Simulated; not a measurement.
The C1–H2 bond of CH4 (SMILES C) is stretched (multiplicity 1, the rest rigid).
Geometry at rest (charge 0, multiplicity 1):
| atom | x (Å) | y (Å) | z (Å) |
|---|---|---|---|
| C | 0.0000 | 0.0000 | 0.0000 |
| H | -0.7100 | -0.2734 | -0.7794 |
| H | 0.1263 | 1.0818 | 0.0128 |
| H | -0.3757 | -0.3331 | 0.9665 |
| H | 0.9594 | -0.4752 | -0.2000 |

Frozen-core correlation.

Run with an electronic-structure code (Gaussian basis) for Hartree–Fock, density functionals and correlated methods.

FIC-MRCISD+Q on CASSCF(2,2)/cc-pVTZ, total energies (hartree):

```
R (Å)      CASSCF      MRCISD  weight c² of the reference
-----  ----------  ----------  --------------------------
1.089  -40.229002  -40.424082                     0.93831
1.906  -40.125547  -40.308661                     0.93785
3.485  -40.064487  -40.239610                     0.94037
```

**Question.** Add the Davidson correction (E_MRCISD − E_CASSCF)(1 − c²)/c² and give the energies above the first point at the three levels.

**Answer.** 
Corrections (hartree): -0.012827, -0.012135, -0.011106. Above the first point (kcal/mol):
- R = 1.906 Å: CASSCF 64.9, MRCISD 72.4, with the correction 72.9
- R = 3.485 Å: CASSCF 103.2, MRCISD 115.8, with the correction 116.8

The program is a first-principles code.
